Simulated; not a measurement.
Input file:

```yaml
crystal:
  periodic: [false, false, false]
  atoms:
    - {symbol: C, position_ang: [0.000000, -0.133252, 0.000000]}
    - {symbol: H, position_ang: [0.000000, 0.793921, -0.614847]}
    - {symbol: H, position_ang: [0.000000, 0.793921, 0.614847]}
basis:
  gaussian: {orbitals: cc-pVDZ}
correlation: {method: fic_mrcisd_q_relaxed, electrons: outside_noble_gas, active_space: {window: {electrons: 6, orbitals: 6}, shells: [{species: C, l: s, shell: 2}, {species: C, l: p, shell: 2}, {species: H, l: s, shell: 1}]}}
```

```sh
$ dft run in.yaml --threads 1 --pin off --events-out ev --progress --plain --max-ram 2393MiB
```

The program prints:

```
423 factors; integrals over basis functions are off by at most 1.5e-7 eV
mean field evaluation 1: about -1056.6572 eV, gradient 8.6e0 eV
mean field evaluation 2: about -1056.6568 eV, gradient 8.6e0 eV
mean field evaluation 4: about -1056.9645 eV, gradient 5.9e-1 eV
mean field evaluation 8: about -1056.9679 eV, gradient 1.0e-6 eV
mean field -1056.96786674 eV, -38.8428526640 hartree, gradient 2.9e-6 eV, S^2 0.000000; 0 other end points of the search recorded, 0 dependent functions left out; unrestricted orbitals would lower it
reference -1056.96786674 eV, -38.8428526640 hartree; 4, 4 occupied and 20, 20 virtual orbitals, 423 factors
state -1058.74140334 eV, -38.9080289320 hartree
contracted CI cycle   1: correlation 0.00000000 eV, 0.0000000000 hartree, residual 1.28e1 eV
contracted CI cycle   2: correlation -2.08904208 eV, -0.0767708806 hartree, residual 2.78e0 eV
contracted CI cycle   3: correlation -2.18410599 eV, -0.0802644148 hartree, residual 8.46e-1 eV
contracted CI cycle   4: correlation -2.19346243 eV, -0.0806082576 hartree, residual 3.38e-1 eV
contracted CI cycle   5: correlation -2.19521183 eV, -0.0806725467 hartree, residual 1.44e-1 eV
contracted CI cycle   6: correlation -2.19557578 eV, -0.0806859216 hartree, residual 7.16e-2 eV
contracted CI cycle   7: correlation -2.19567056 eV, -0.0806894046 hartree, residual 3.79e-2 eV
contracted CI cycle   8: correlation -2.19569650 eV, -0.0806903580 hartree, residual 1.78e-2 eV
contracted CI cycle   9: correlation -2.19570133 eV, -0.0806905355 hartree, residual 6.63e-3 eV
contracted CI cycle  10: correlation -2.19570198 eV, -0.0806905594 hartree, residual 2.62e-3 eV
contracted CI cycle  11: correlation -2.19570209 eV, -0.0806905636 hartree, residual 1.16e-3 eV
state -1058.74140334 eV, -38.9080289320 hartree; corrected -1061.00930281 eV, -38.9913727001 hartree
Total energy: -1061.00930281 eV, -38.9913727001 hartree
Checks for a lower state left out: starts, orbital_swaps
```

For the same geometry and basis full CI lies 21.6 meV higher.

Ran on 1 thread of Arm Neoverse V1, shared host: 0.66 s wall, 0.09 GiB peak host memory.
